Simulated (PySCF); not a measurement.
**BOCl: from structure and modes to constants**

All numbers come from PBE0/[B def2-TZVP, O def2-TZVP, Cl def2-TZVP], no relativity, density fitting, PySCF.

The singlet minimum has C∞v symmetry. Masses (u): B 11.00930, O 15.99492, Cl 34.96885.

```xyz
3
charge 0 multiplicity 1, angstrom
B    -0.6313    0.0000   -0.0894
O    -1.8231    0.0000   -0.2581
Cl    1.0327    0.0000    0.1462
```

Harmonic wavenumbers (cm⁻¹): 417.0 (π, ×2), 700.0 (σ+, ×1), 2028.4 (σ+, ×1).

Task: Find the principal moments of inertia and the rotational constants. What kind of rotor is it?

Result: About the centre of mass I = 96.745 u Å². With B = 16.8576/I this gives 0.1742 cm⁻¹. The molecule is linear.

Task: What is the harmonic zero-point energy?

Result: Half the sum of all 4 wavenumbers, 3562/2 = 1781 cm⁻¹, which is 21.3 kJ/mol (1 cm⁻¹ = 0.0119627 kJ/mol).

Task: Find the vibrational entropy and heat capacity at 298.15 K.

Result: With u = 1.43878 ω/T, each mode gives S = R[u/(eᵘ−1) − ln(1−e⁻ᵘ)] and C = R u² eᵘ/(eᵘ−1)².
```json
{"ω (cm⁻¹)": "417.0 (×2)", "u": "2.012", "S (J/(mol K))": "3.78", "C (J/(mol K))": "6.00"}
{"ω (cm⁻¹)": "700.0", "u": "3.378", "S (J/(mol K))": "1.28", "C (J/(mol K))": "3.47"}
{"ω (cm⁻¹)": "2028.4", "u": "9.789", "S (J/(mol K))": "0.01", "C (J/(mol K))": "0.04"}
```
The sums over all modes are S = 8.8 and C = 15.5 J/(mol K); the softest mode gives 43 % of the entropy (each member, where degenerate).

Task: Give the standard entropy (298.15 K, 1 bar) by its translational, rotational, vibrational and spin parts, and Cp.

Result: Sackur–Tetrode with M = 61.97 u gives 160.3; rotation with symmetry number 1 gives 67.2; vibration 8.8; spin R ln 1 = 0.0. The total is 236.3 J/(mol K), and Cp = 7/2 R + 15.5 = 44.6 J/(mol K).

Only a few start shapes were tried, so a lower isomer may exist.

Cost: the PySCF run behind this (3 atoms in its input) took 15 s on 2 threads of Arm Neoverse V2. The host was shared with other jobs, which can slow a run.
